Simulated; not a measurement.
Consider the isomerisation: `C=C/C=C/C` → `C=C/C=C\C`.

Gas-phase electronic energies from the program, PBE0-D4/def2-TZVP geometries. CCSD(T)/CBS adds triple-zeta CCSD(T) − MP2 to the extrapolated MP2 energy (def2 sets, frozen cores). Double bonds are as drawn, so ΔE can hold a change between cis and trans. DFT in def2-TZVPP. B3LYP here is the variant with VWN-RPA as its local correlation; programs differ in this. Each species was taken in one conformer, which may not be the lowest.

`C=C/C=C/C`:

```xyz
13

C    -1.706    1.743   -1.056
C    -0.787    1.318   -0.189
C    -0.182    0.004   -0.217
C     0.739   -0.412    0.655
C     1.377   -1.755    0.650
H    -2.129    2.738   -0.992
H    -2.063    1.104   -1.857
H    -0.452    1.986    0.602
H    -0.511   -0.671   -1.006
H     1.057    0.276    1.437
H     1.196   -2.281    1.594
H     2.464   -1.675    0.543
H     0.998   -2.375   -0.164
```

`C=C/C=C\C`:

Cartesian coordinates in Å:
```
C -1.094 -0.171 2.218
C -0.633 0.117 1.000
C 0.335 -0.698 0.296
C 0.838 -0.468 -0.921
C 0.526 0.669 -1.830
H -0.757 -1.053 2.753
H -1.818 0.462 2.716
H -0.999 1.011 0.503
H 0.675 -1.584 0.828
H 1.560 -1.185 -1.304
H 0.140 0.303 -2.786
H 1.433 1.238 -2.060
H -0.207 1.360 -1.414
```

```tsv
level	ΔE (kJ/mol)	difference from CCSD(T)/CBS
revPBE-D4	4.5	-0.2
B3LYP-D4	4.9	0.2
CAM-B3LYP-D4	5.3	0.6
revPBE	6.6	1.9
PBE0	5.8	1.1
B3LYP	6.2	1.5
r2SCAN0	5.8	1.1
CAM-B3LYP	6.0	1.3
MP2/def2-SVP	6.0	1.3
MP2/def2-QZVPP	4.8	0.1
CCSD(T)/CBS	4.7	0
```

Largest T1 diagnostic among the species: 0.011.

Leaving LDA and LC-ωPBE aside and taking each functional with its dispersion term where it has one, the values, not all of them listed here, spread over 1.2 kJ/mol, from revPBE-D4 to r2SCAN-D4.

CCSD(T)/CBS has its own doubt, a few kJ/mol and more with outer-core shells, so smaller differences from it don't rank the levels.

Wall-clock times of runs on species here (13 atoms): revPBE-D4/def2-TZVPP single point (2 runs), 1.9 s each; PBE0-D4/def2-TZVPP single point (2 runs), 2.1 to 2.4 s each; CAM-B3LYP-D4/def2-TZVPP single point (2 runs), 2.6 to 2.8 s each; CCSD(T)/def2-SVP single point (2 runs), 5.5 s each; MP2/def2-QZVPP single point (2 runs), 24 to 26 s each; CCSD(T)/def2-TZVPP single point (2 runs), 2.5 min each. They ran on 4 threads of Arm Neoverse V1 or Arm Neoverse V2 (where recorded). Some hosts were shared, so the times are rough. The program was a development build.
